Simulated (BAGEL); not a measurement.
# C3H4F (SMILES C=[C]CF) at UHF/STO-3G (density fitting with qzvpp-jkfit)

What is the vertical ionisation energy of C3H4F at UHF/STO-3G (density fitting with qzvpp-jkfit)? 

The results are computed with BAGEL 1.2.2.

16 further runs of the same task are left out: 16 set aside as unsound or not needed.

## Step 1: The system as given

C3H4F has 8 atoms, charge 0, and is taken as a doublet. SMILES: `C=[C]CF`. Geometry: relaxed at GFN2-xTB.

Bond lengths: C1–C2 1.290 Å, C2–C3 1.449 Å, C3–F4 1.402 Å, C1–H5 1.080 Å, C1–H6 1.092 Å, C3–H7 1.096 Å, C3–H8 1.097 Å. Angles: C1–C2–C3 144.1°, C2–C3–F4 112.5°, C2–C1–H5 122.3°, C2–C1–H6 123.5°, C2–C3–H7 111.3°, C2–C3–H8 111.3°, F4–C3–H7 105.8°, F4–C3–H8 105.8°, H5–C1–H6 114.2°, H7–C3–H8 109.9°.

## Step 2: A single-point energy at UHF/STO-3G (density fitting with qzvpp-jkfit)

The input, job.json:

```json
{ "bagel": [

{
  "title": "molecule",
  "basis": "sto-3g",
  "df_basis": "qzvpp-jkfit",
  "angstrom": true,
  "geometry": [
    { "atom": "C", "xyz": [   -0.866440,    1.161390,    0.224150 ] },
    { "atom": "C", "xyz": [   -0.027620,    0.398090,   -0.390100 ] },
    { "atom": "C", "xyz": [    0.709960,   -0.845950,   -0.302770 ] },
    { "atom": "F", "xyz": [    0.461970,   -1.535070,    0.892340 ] },
    { "atom": "H", "xyz": [   -1.212620,    2.094330,   -0.195830 ] },
    { "atom": "H", "xyz": [   -1.283190,    0.930600,    1.206420 ] },
    { "atom": "H", "xyz": [    1.791830,   -0.669550,   -0.325990 ] },
    { "atom": "H", "xyz": [    0.426100,   -1.533830,   -1.108210 ] }
  ]
},
{
  "title": "uhf",
  "nopen": 1
},
{
  "title": "print",
  "file": "orbitals.molden",
  "orbitals": true
}

]}
```

Run with:

```console
BAGEL_NUM_THREADS=1 BAGEL job.json > job.out
```

What it wrote:

```text
* using 1 threads per process

  ===============================================================
  ===============================================================

  *** Geometry ***

  { "atom" : "C", "xyz" : [     -1.637334,      2.194709,      0.423582 ] },
  { "atom" : "C", "xyz" : [     -0.052194,      0.752281,     -0.737182 ] },
  { "atom" : "C", "xyz" : [      1.341630,     -1.598614,     -0.572152 ] },
  { "atom" : "F", "xyz" : [      0.872997,     -2.900862,      1.686278 ] },
  { "atom" : "H", "xyz" : [     -2.291520,      3.957710,     -0.370065 ] },
  { "atom" : "H", "xyz" : [     -2.424878,      1.758579,      2.279803 ] },
  { "atom" : "H", "xyz" : [      3.386068,     -1.265266,     -0.616032 ] },
  { "atom" : "H", "xyz" : [      0.805212,     -2.898519,     -2.094213 ] },

  Number of auxiliary basis functions:      374

  Since a DF basis is specified, we compute 2- and 3-index integrals:
    o Being stored without compression. Storage requirement is 0.002 GB

  Number of basis functions:       24
  Number of electrons      :       31

    * METHOD: MOLECULE                             0.08

  *** Open-shell HF ***

  === Nuclear Repulsion ===
   107.1158496830

      * DIIS with orbital gradients will be used.

  === UHF iteration (sto-3g) ===
      0       -212.34966348          0.03933407           0.02
      1       -212.43970244          0.01123998           0.01
      2       -212.44862516          0.00430778           0.01
      3       -212.45064904          0.00168044           0.02
      4       -212.45231077          0.00054310           0.02
      5       -212.45350899          0.00025294           0.02
      6       -212.45566556          0.00014254           0.02
      7       -212.45741676          0.00013661           0.02
      8       -212.45677366          0.00013890           0.02
      9       -212.46052651          0.00011029           0.02
     10       -212.46099824          0.00006329           0.02
     11       -212.46069250          0.00005582           0.02
     12       -212.46100907          0.00001093           0.02
     13       -212.46101304          0.00000331           0.02
     14       -212.46101327          0.00000170           0.02
     15       -212.46101325          0.00000079           0.02
     16       -212.46101327          0.00000034           0.02
     17       -212.46101328          0.00000015           0.02
     18       -212.46101328          0.00000007           0.02
     19       -212.46101328          0.00000005           0.02
     20       -212.46101328          0.00000002           0.02
     21       -212.46101328          0.00000001           0.02
    * SCF iteration converged.

    * S^2 (UHF) is 1.0677

    * Permanent dipole moment:
           (   -0.102615,    -0.137752,     0.330122) a.u.

    * METHOD: UHF                                  0.40

    * METHOD: PRINT                                0.00

  ===============================================================
```

Wall time 0.89 s (1 thread of Intel Xeon Platinum 8488C (Sapphire Rapids), shared host); peak memory 0.078 GiB.

## Step 3: The singlet cation

The input, input.json:

```json
{ "bagel" : [

{
  "title" : "molecule",
  "basis" : "sto-3g",
  "df_basis" : "qzvpp-jkfit",
  "angstrom" : true,
  "geometry" : [
    { "atom" : "C", "xyz" : [   -0.866440,    1.161390,    0.224150 ] },
    { "atom" : "C", "xyz" : [   -0.027620,    0.398090,   -0.390100 ] },
    { "atom" : "C", "xyz" : [    0.709960,   -0.845950,   -0.302770 ] },
    { "atom" : "F", "xyz" : [    0.461970,   -1.535070,    0.892340 ] },
    { "atom" : "H", "xyz" : [   -1.212620,    2.094330,   -0.195830 ] },
    { "atom" : "H", "xyz" : [   -1.283190,    0.930600,    1.206420 ] },
    { "atom" : "H", "xyz" : [    1.791830,   -0.669550,   -0.325990 ] },
    { "atom" : "H", "xyz" : [    0.426100,   -1.533830,   -1.108210 ] }
  ]
},
{ "title" : "hf", "charge" : 1 },
{ "title" : "print", "file" : "orbitals.molden", "orbitals" : true }

]}
```

Run with:

```console
BAGEL_NUM_THREADS=1 BAGEL input.json > input.out
```

What it wrote:

```text
* using 1 threads per process

  ===============================================================
  ===============================================================

  *** Geometry ***

  { "atom" : "C", "xyz" : [     -1.637334,      2.194709,      0.423582 ] },
  { "atom" : "C", "xyz" : [     -0.052194,      0.752281,     -0.737182 ] },
  { "atom" : "C", "xyz" : [      1.341630,     -1.598614,     -0.572152 ] },
  { "atom" : "F", "xyz" : [      0.872997,     -2.900862,      1.686278 ] },
  { "atom" : "H", "xyz" : [     -2.291520,      3.957710,     -0.370065 ] },
  { "atom" : "H", "xyz" : [     -2.424878,      1.758579,      2.279803 ] },
  { "atom" : "H", "xyz" : [      3.386068,     -1.265266,     -0.616032 ] },
  { "atom" : "H", "xyz" : [      0.805212,     -2.898519,     -2.094213 ] },

  Number of auxiliary basis functions:      374

  Since a DF basis is specified, we compute 2- and 3-index integrals:
    o Being stored without compression. Storage requirement is 0.002 GB

  Number of basis functions:       24
  Number of electrons      :       31

    * METHOD: MOLECULE                             0.08

  *** RHF ***

  === Nuclear Repulsion ===
   107.1158496830

      * DIIS with orbital gradients will be used.

  === RHF iteration (sto-3g) ===
      0       -212.02074506          0.02907021           0.01
      1       -212.14338893          0.01572839           0.01
      2       -212.17603813          0.00339768           0.01
      3       -212.17893513          0.00137586           0.01
      4       -212.17952571          0.00037383           0.01
      5       -212.17958747          0.00010070           0.01
      6       -212.17959222          0.00003636           0.01
      7       -212.17959289          0.00001115           0.01
      8       -212.17959294          0.00000451           0.01
      9       -212.17959295          0.00000257           0.01
     10       -212.17959295          0.00000062           0.01
     11       -212.17959295          0.00000018           0.01
     12       -212.17959295          0.00000007           0.01
     13       -212.17959295          0.00000003           0.01
     14       -212.17959295          0.00000002           0.01
     15       -212.17959295          0.00000001           0.01
     16       -212.17959295          0.00000001           0.01
    * SCF iteration converged.

    * Permanent dipole moment:
           (    0.521446,    -1.476744,     0.721071) a.u.

    * METHOD: HF                                   0.16

    * METHOD: PRINT                                0.00

  ===============================================================
```

Wall time 0.6 s (1 thread of Intel Xeon Platinum 8488C (Sapphire Rapids), shared host); peak memory 0.078 GiB.

## Step 4: Results

Level: UHF/STO-3G (density fitting with qzvpp-jkfit).

```
                                          quantity          value
                       doublet C3H4F: total energy  -212.46101 Eh
                      doublet C3H4F: dipole moment         0.95 D
                               doublet C3H4F: ⟨S²⟩          1.068
                      singlet cation: total energy  -212.17959 Eh
                       singlet cation: HOMO energy      -17.60 eV
                       singlet cation: LUMO energy       -5.50 eV
                     singlet cation: HOMO–LUMO gap       12.11 eV
vertical ionisation energy (to the singlet cation)       7.658 eV
```

What this shows: Removing an electron at fixed nuclei costs 7.66 eV (177 kcal/mol). Only the singlet of the ionised species was computed; a triplet could lie lower. In a minimal basis such a difference can be off by several eV, whatever the method. ⟨S²⟩ (doublet C3H4F) is 1.07 where a pure doublet has 0.75: the reference is spin-contaminated.
